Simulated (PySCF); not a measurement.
# doublet [HNO3]+ at 6 levels

Aim: a comparison of 6 runs (UHF/STO-3G, UHF/3-21G, U-wB97M-V/6-311+G**, U-wB97X/6-311+G**, UBHLYP/6-311+G**, UTPSS/6-311+G**) of doublet [HNO3]+. Input form: a Python script.

Program for the calculation: PySCF 2.14.0.

1 further run of the same task is left out (set aside as unsound or not needed).

**1. The structure to begin with**

[HNO3]+: 5 atoms, total charge +1, spin state doublet. As SMILES of the parent species, `O=NOO`. The coordinates come from a GFN2-xTB relaxation. That shape belongs to the parent species and isn't relaxed for this state.

Bond lengths: O1–N2 1.201 Å, N2–O3 1.273 Å, O3–O4 1.436 Å, O4–H5 0.984 Å. Angles: O1–N2–O3 119.9°, N2–O3–O4 119.3°, O3–O4–H5 102.4°.

**2. A single-point energy at UHF/STO-3G (run 1)**

The input, job.py:

```python
from pyscf import gto

mol = gto.M(
    atom='''
O    0.065910  -0.913420   1.047340
N   -0.887330  -0.616080   0.379900
O   -0.768700   0.249290  -0.545570
O    0.510450   0.860430  -0.776300
H    1.079670   0.419780  -0.105350
''',
    basis='sto-3g',
    spin=1,
    verbose=3,
    charge=1,
    max_memory=1860,
)

calc0 = mol.UHF()
calc0.conv_tol = 1e-10
calc0.kernel()
if not calc0.converged:
    calc0 = calc0.newton().run(calc0.mo_coeff, calc0.mo_occ)

e_tot = calc0.e_tot
print('Final energy', e_tot)
```

Started as:

```console
$ OMP_NUM_THREADS=1 python job.py
```

Log:

```text
converged SCF energy = -275.381896715195  <S^2> = 0.94323208  2S+1 = 2.1847033
Final energy -275.3818967151948
```

It took 0.68 s on 1 thread of Arm Neoverse V2, shared host; peak memory 0.12 GiB.

**3. A single-point energy at UHF/3-21G (run 2)**

The input, input.xyz:

```xyz
5
HNO3
O      0.065910    -0.913420     1.047340
N     -0.887330    -0.616080     0.379900
O     -0.768700     0.249290    -0.545570
O      0.510450     0.860430    -0.776300
H      1.079670     0.419780    -0.105350
```

The input, run.py:

```python
from pyscf import gto

mol = gto.Mole()
mol.atom = 'input.xyz'
mol.verbose = 3
mol.max_memory = 1860
mol.spin = 1
mol.charge = 1
mol.basis = '3-21g'
mol.build()

myscf = mol.UHF()
myscf.conv_tol = 1e-10
myscf.kernel()
if not myscf.converged:
    myscf = myscf.newton().run(myscf.mo_coeff, myscf.mo_occ)

e_tot = myscf.e_tot
print('E(%s) = %.9f' % ('HF', e_tot))
```

Started as:

```console
$ OMP_NUM_THREADS=1 python run.py
```

Log:

```text
converged SCF energy = -277.392335943085  <S^2> = 0.83294998  2S+1 = 2.0812976
E(HF) = -277.392335943
```

Wall time 0.76 s (1 thread of Arm Neoverse V2, shared host); peak memory 0.12 GiB.

Runs 3 to 5 aren't shown in full; the table further down has their settings and results.

**4. A single-point energy at UTPSS/6-311+G(d,p) (run 6)**

The input, job.py:

```python
from pyscf import gto, dft

mol = gto.M(
    atom=[
    ('O', (0.065910, -0.913420, 1.047340)),
    ('N', (-0.887330, -0.616080, 0.379900)),
    ('O', (-0.768700, 0.249290, -0.545570)),
    ('O', (0.510450, 0.860430, -0.776300)),
    ('H', (1.079670, 0.419780, -0.105350)),
],
    spin=1,
    verbose=3,
    max_memory=1860,
    basis='6-311+g**',
    charge=1,
)

myscf = dft.UKS(mol, xc='tpss')
myscf.grids.level = 5
myscf.conv_tol = 1e-10
myscf.kernel()
if not myscf.converged:
    myscf = myscf.newton().run(myscf.mo_coeff, myscf.mo_occ)

etot = myscf.e_tot
print('E(%s) = %.9f' % ('TPSS', etot))
```

Started as:

```console
$ OMP_NUM_THREADS=1 python job.py
```

Log:

```text
converged SCF energy = -280.546235420416  <S^2> = 0.75560535  2S+1 = 2.0055975
E(TPSS) = -280.546235420
```

It took 95 s on 1 thread of Arm Neoverse V2, shared host; peak memory 0.52 GiB.

**5. All runs side by side**

```tsv
run	level	integration grid	nlc grid	energy (Eh)	HOMO energy (eV)	LUMO energy (eV)	⟨S²⟩	wall time
1	UHF/STO-3G	–	–	-275.381897	-20.43	-5.90	0.943	0.68 s
2	UHF/3-21G	–	–	-277.392336	-22.45	-9.06	0.833	0.76 s
3	U-wB97M-V/6-311+G**	5	1	-280.408862	-19.83	-12.25	0.760	2.6 min
4	U-wB97X/6-311+G**	5	–	-280.408359	-19.90	-12.23	0.762	50 s
5	UBHLYP/6-311+G**	5	–	-280.315671	-19.27	-13.08	0.771	38 s
6	UTPSS/6-311+G**	5	–	-280.546235	-15.91	-15.60	0.756	95 s
```

**6. What came out**

| quantity | value |
| --- | --- |
| run 6: total energy | -280.54624 Eh |
| run 6: HOMO energy (highest over α and β) | -15.91 eV |
| run 6: LUMO energy (lowest over α and β) | -15.60 eV |
| run 6: ⟨S²⟩ | 0.756 |

What this shows: Totals of different functionals can't be ranked against each other. In run 1 the basis is minimal, so the values are rough. Spin contamination of the reference: run 1 ⟨S²⟩ = 0.94. All runs together took 5.7 min, the longest 2.6 min.
